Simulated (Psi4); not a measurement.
**H4N2 (hydrazine) at PBE0/def2-QZVPP (density fitting, sweep point 6)**

Aim: the vertical ionisation energy of H4N2 (hydrazine) at PBE0/def2-QZVPP (density fitting, sweep point 6), from 2 runs. 

The calculation is run with Psi4 1.11.

### 1 The structure to begin with

H4N2: 6 atoms, total charge 0, spin state singlet. As SMILES, `NN`. The shape is that of a PBE0-D4/def2-TZVP optimisation.

Bond lengths: N1–N2 1.415 Å, N1–H3 1.014 Å, N1–H4 1.011 Å, N2–H5 1.014 Å, N2–H6 1.011 Å. Angles: N1–N2–H5 112.7°, N1–N2–H6 108.2°, N2–N1–H3 112.7°, N2–N1–H4 108.2°, H5–N2–H6 108.3°, H3–N1–H4 108.3°.

### 2 A single-point energy at PBE0/def2-QZVPP (density fitting, sweep point 6)

job.dat reads:

```
memory 1.6 GB

molecule molecule1 {
  0 1
  N     -0.25530200    -1.32602082     0.37019735
  N      0.84527450     1.10322211     0.16988638
  H     -2.03372326    -1.39386199    -0.34109557
  H      0.82902285    -2.55528767    -0.60981462
  H      0.19634254     2.08758045    -1.34113863
  H      0.41857434     2.08417894     1.75196509
  units bohr
  symmetry c1
}

set {
  puream               true
  scf_type             df
  dft_radial_points    99
  dft_spherical_points 590
}

E, wfn = energy('pbe0/def2-QZVPP', return_wfn=True)
print_variables()
```

On the command line:

```console
$ psi4 job.dat job.out -n 1
```

job.out, shortened:

```text
[...]
  Running in c1 symmetry.
[...]
  Nuclear repulsion =   41.833711011108598
[...]
  Multiplicity = 1
[...]
  Nalpha       = 9
  Nbeta        = 9
[...]
   @DF-RKS iter   1:  -111.53365754659924   -2.00104e-01   3.36076e-03 DIIS/ADIIS
[...]
   @DF-RKS iter   7:  -111.79597775908528   -1.35378e-08   2.45701e-07 DIIS
[...]
 Multipole Moments:
 ------------------------------------------------------------------------------------
     Multipole            Electronic (a.u.)      Nuclear  (a.u.)        Total (a.u.)
 ------------------------------------------------------------------------------------
 L = 1.  Multiply by 2.5417464519 to convert [e a0] to [Debye]
 Dipole X            :          0.2347477           -0.7676393           -0.5328916
 Dipole Y            :         -0.0886313            0.2898422            0.2012109
 Dipole Z            :          0.2149156           -0.7028019           -0.4878863
 Magnitude           :                                                    0.7499949
[...]
```

Run time: 19 s. Hardware: 1 thread of Intel Xeon 6975P-C (Granite Rapids), shared host; peak memory 1.3 GiB.

### 3 The doublet cation, same level

h4n2.in reads:

```
memory 1.6 GB

molecule m {
  1 2
  N     -0.25530200    -1.32602082     0.37019735
  N      0.84527450     1.10322211     0.16988638
  H     -2.03372326    -1.39386199    -0.34109557
  H      0.82902285    -2.55528767    -0.60981462
  H      0.19634254     2.08758045    -1.34113863
  H      0.41857434     2.08417894     1.75196509
  units au
  symmetry c1
}

set globals {
  basis                def2-QZVPP
  reference            uks
  puream               true
  scf_type             df
  dft_radial_points    99
  dft_spherical_points 590
  maxiter              150
}

e_tot, wfn = energy("pbe0", return_wfn=True)
```

On the command line:

```console
$ psi4 -n 1 h4n2.in h4n2.out
```

h4n2.out, shortened:

```text
[...]
  Running in c1 symmetry.
[...]
  Nuclear repulsion =   41.833711011108598
[...]
  Multiplicity = 2
[...]
  Nalpha       = 9
  Nbeta        = 8
[...]
   @DF-UKS iter   2:  -111.35081675431009    6.24039e-04   1.87475e-03 ADIIS/DIIS
[...]
   @DF-UKS iter   8:  -111.43018436014171   -3.76972e-07   5.37649e-07 DIIS
[...]
   @S^2 Observed:                7.558496856E-01
[...]
  @DF-UKS Final Energy:  -111.43018436014171
   => Energetics <=
    Nuclear Repulsion Energy =             41.8337110111085977
    One-Electron Energy =                -227.8700242509572433
    Two-Electron Energy =                  85.8791383307716529
    DFT Exchange-Correlation Energy =     -11.2730094510647074
    Empirical Dispersion Energy =           0.0000000000000000
    VV10 Nonlocal Energy =                  0.0000000000000000
    Total Energy =                       -111.4301843601417090
[...]
 Multipole Moments:
 ------------------------------------------------------------------------------------
     Multipole            Electronic (a.u.)      Nuclear  (a.u.)        Total (a.u.)
 ------------------------------------------------------------------------------------
 L = 1.  Multiply by 2.5417464519 to convert [e a0] to [Debye]
 Dipole X            :          0.2535030           -0.7676393           -0.5141363
 Dipole Y            :         -0.0945239            0.2898422            0.1953183
 Dipole Z            :          0.2314190           -0.7028019           -0.4713828
 Magnitude           :                                                    0.7243529
[...]
```

Wall time 35 s (1 thread of Intel Xeon 6975P-C (Granite Rapids), shared host); peak memory 1.3 GiB.

### 4 Results

Level: PBE0/def2-QZVPP (density fitting, sweep point 6).

```
                                          quantity          value
                        singlet H4N2: total energy  -111.79598 Eh
                       singlet H4N2: dipole moment         1.91 D
                         singlet H4N2: HOMO energy       -7.21 eV
                         singlet H4N2: LUMO energy        0.67 eV
                       singlet H4N2: HOMO–LUMO gap        7.89 eV
                      doublet cation: total energy  -111.43018 Eh
doublet cation: HOMO energy (highest over α and β)      -15.28 eV
 doublet cation: LUMO energy (lowest over α and β)      -12.74 eV
                              doublet cation: ⟨S²⟩          0.756
vertical ionisation energy (to the doublet cation)       9.954 eV
```

Removing an electron at fixed nuclei costs 9.95 eV (230 kcal/mol). The negative HOMO energy of the first species, 7.21 eV, lies 2.74 eV below that difference.
